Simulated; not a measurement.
A nudged elastic band was laid between two geometries of CH₃LiN (6 atoms, charge 0, multiplicity 2).

Method: UKS PBE-D4/6-31G* in the program.

* movable images: 5
* climbing image: yes
* spring: 5.0 eV/Å²
* optimiser: quadratic models (default)
* start path: IDPP
* force threshold: 0.03 eV/Å
* iteration limit: 60
* end points: relaxed

First end point:

```xyz
6
Properties=species:S:1:pos:R:3
Li -2.232 -0.611 -0.053
N -0.286 -0.487 -0.127
C 0.543 0.488 0.180
H 0.212 -1.247 -0.614
H 1.615 0.472 -0.060
H 0.148 1.384 0.674
```

Last end point:

```xyz
6
Properties=species:S:1:pos:R:3
Li -2.228 -0.632 -0.009
N -0.285 -0.487 -0.123
C 0.543 0.491 0.173
H 0.205 -1.236 -0.634
H 0.156 1.377 0.691
H 1.608 0.487 -0.098
```

(1) Which bonds break or form, and what moves?

(2) What energy profile does the band end with?

(3) What is the geometry of the highest image?

(4) What are the harmonic wavenumbers there?

## Answers

(1) No bond is made or broken. The dihedral Li1–N2–C3–H5 goes from -170 to 8°. The two ends are copies of one structure, up to a mirror image or an exchange of like atoms.

(2) It converged. The highest image is number 3 of 0 to 6, 0.86 eV above the ends, which have the same energy within 2 meV. A vibrational analysis at the climbing image gives one clearly imaginary mode, 1187i cm⁻¹: a first-order saddle point.

| image | path coordinate (Å) | energy (eV) | dihedral Li1–N2–C3–H5 (°) |
| --- | --- | --- | --- |
| 0 | 0.00 | 0.00 | -170 |
| 1 | 0.79 | 0.07 | 148 |
| 2 | 1.57 | 0.09 | 117 |
| 3 | 2.36 | 0.86 | 95 |
| 4 | 3.10 | 0.11 | 84 |
| 5 | 3.84 | 0.07 | 40 |
| 6 | 4.58 | 0.00 | 8 |

(3) 
```xyz
6
Properties=species:S:1:pos:R:3
Li -1.176 -0.880 1.121
N -0.369 -0.581 -0.421
C 0.355 0.452 0.129
H -0.232 -0.821 -1.407
H 1.384 0.317 0.528
H 0.037 1.514 0.050
```

(4) 1187i, 272, 274, 713, 785, 958, 1105, 1243, 1509, 2875, 2905, 3384 cm⁻¹.

The run took 3.7 min on 1 thread of Arm Neoverse V2, on a shared host, peak memory 0.12 GiB.
